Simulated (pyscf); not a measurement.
## Concerted fragmentation: AsH₃ + GeH₃• → AsH₂• + H₂ + GeH₂ [singlet]

Gas phase, doublet surface, charge 0. Bonds broken: As1–H2, Ge5–H6. Bonds formed: H2–H6. Single points on ωB97X-D3(BJ)/def2-SVP structures (PySCF, gas phase).

Transition state (Å):

```xyz
8

As     0.3094     1.3953    -0.4837
H      0.6223    -0.5238     0.1672
H      0.1779     1.9313     0.9341
H     -1.1971     1.2942    -0.6482
Ge    -0.6626    -1.8945     1.0018
H      0.9030    -1.3317     0.4802
H     -1.3795    -1.5441    -0.3537
H     -1.0239    -0.5744     1.7776
```

One imaginary mode, 817i cm⁻¹; descent along it reached the two sides named, in the forms told below.

```tsv
bond	change	reactant side (Å)	saddle	product side
As1–H2	breaks	1.527	2.051	3.0
Ge5–H6	breaks	1.540	1.744	2.036
H2–H6	forms	3.0	0.911	0.789
```

Electronic energies relative to the separated reactants (kJ/mol):

```csv
level,barrier,reaction energy,reverse barrier
ωB97X-D3(BJ)/def2-TZVP,131.5,+151.3,-19.8
PBE/def2-TZVP,88.9,+147.3,-58.3
r²SCAN/def2-TZVP,107.1,+161.6,-54.5
B3LYP-D3(BJ)/def2-TZVP,100.4,+133.5,-33.2
PBE0-D3(BJ)/def2-TZVP,108.7,+157.8,-49.1
M06-2X/def2-TZVP,127.7,+133.9,-6.2
ωB97M-D3(BJ)/def2-TZVP,127.2,+136.7,-9.5
HF/def2-TZVP,199.4,+128.0,71.3
```

With ωB97M-D3(BJ)/def2-TZVP energies and thermal terms (ideal gas, 1 atm, RRHO with modes under 100 cm⁻¹ raised to 100, one conformer, R ln 2 for chiral ones without a mode under 150 cm⁻¹), in kJ/mol:

```tsv
T (K)	ΔH‡	ΔG‡	ΔH	ΔG
298	119.3	153.2	+121.0	+84.0
600	122.6	186.4	+124.4	+44.9
900	126.7	217.4	+124.4	+5.0
1200	130.6	247.0	+122.4	-34.5
```

On the product side the descent ends in a bound adduct, 37.8 kJ/mol under the separated species and 18.0 kJ/mol under the saddle at ωB97X-D3(BJ)/def2-TZVP. At ωB97X-D3(BJ), B3LYP-D3(BJ), M06-2X, ωB97M-D3(BJ) the saddle lies under the separated products, which points to a path from their complex (located at ωB97X-D3(BJ) alone), and parting the products costs more than the saddle. At PBE, r²SCAN, PBE0-D3(BJ) this geometry lies further under the separated products (by 49.1 to 58.3 kJ/mol). The adduct's energy is not given at these levels, so these single points do not show whether a reverse barrier from it remains. One saddle was located; it need not be the lowest between these sides. Elements up to Kr have no core potential and no relativistic terms here.
